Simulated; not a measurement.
Results of LDA (PAW) for hematite (α-Fe2O3).

Settings: plane-wave cutoff 500 eV, 10×10×10 k mesh, Fermi–Dirac smearing 0.05 eV, spin-polarised with opposed moments, scalar-relativistic PAW data made under PBE.

Cell (relaxed at this level):

```
Fe2O3
1.0
    4.63249    -2.30993     0.07131
    4.63249     2.30993     0.07131
    3.42198     0.00000     3.88471
Fe O
4 6
Direct
  0.84653   0.84653   0.84653
  0.34653   0.34653   0.34653
  0.15347   0.15347   0.15347
  0.65347   0.65347   0.65347
  0.43736   0.06264   0.75000
  0.06264   0.75000   0.43736
  0.56264   0.93736   0.25000
  0.25000   0.56264   0.93736
  0.93736   0.25000   0.56264
  0.75000   0.43736   0.06264
```

Question: Estimate the magnetic moment (largest site, within a sphere) that the calculation returns.

Answer: 
* **magnetic moment (largest site, within a sphere)**: 1.07 μB

The run finds no gap. It started from high-spin moments (5 μB) and ended in a low-spin metallic state with a strongly contracted cell. Real hematite is a high-spin antiferromagnetic insulator, so this moment does not describe the real material. No other spin state was relaxed for comparison here.

Moments are spin moments.

The result took roughly 40 core-minutes.
